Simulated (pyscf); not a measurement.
# Routes from H₃Si–GaH–AsH₂

Candidate steps break at most two bonds and form at most two. Each was searched with GFN2-xTB (tblite) first. PySCF, gas phase, ωB97X-D3(BJ)/def2-SVP geometries. Energies: ωB97M-D3(BJ)/def2-TZVP, eV, from the reactant's lowest minimum found, singlet surface; ΔG‡ with ideal gas, 1 atm, RRHO with modes under 100 cm⁻¹ raised to 100, one conformer, R ln 2 for chiral ones without a mode under 150 cm⁻¹.

```json
[
 {"products": "Ga–AsH₂ [singlet] + SiH₄", "type": "1,1-elimination", "ΔE‡": "1.61", "ΔE": "+0.56", "ΔG‡ 298 K": "1.55", "ΔG‡ 900 K": "1.62", "ν‡ (cm⁻¹)": "392i"},
 {"products": "H₃Si–Ga=AsH + H₂", "type": "elimination", "ΔE‡": "2.20", "ΔE": "+1.08", "ΔG‡ 298 K": "2.15", "ΔG‡ 900 K": "2.27", "ν‡ (cm⁻¹)": "1444i"},
 {"products": "HGa=AsH + SiH₄", "type": "elimination", "ΔE‡": "2.25", "ΔE": "+1.09", "ΔG‡ 298 K": "2.22", "ΔG‡ 900 K": "2.32", "ν‡ (cm⁻¹)": "1066i"}
]
```

Row 1: On the product side the descent ends in a complex (not fully relaxed), 0.27 eV under the separated species and 1.13 eV under the saddle at ωB97X-D3(BJ)/def2-TZVP. Row 3: On the product side the descent ends in a complex, 0.22 eV under the separated species and 1.25 eV under the saddle at ωB97X-D3(BJ)/def2-TZVP. 

Plain bond fissions and candidates not yet searched are not listed, and one of them may be faster. Each barrier is that of the saddle found; lower ones may exist. Elements up to Kr have no core potential and no relativistic terms here.
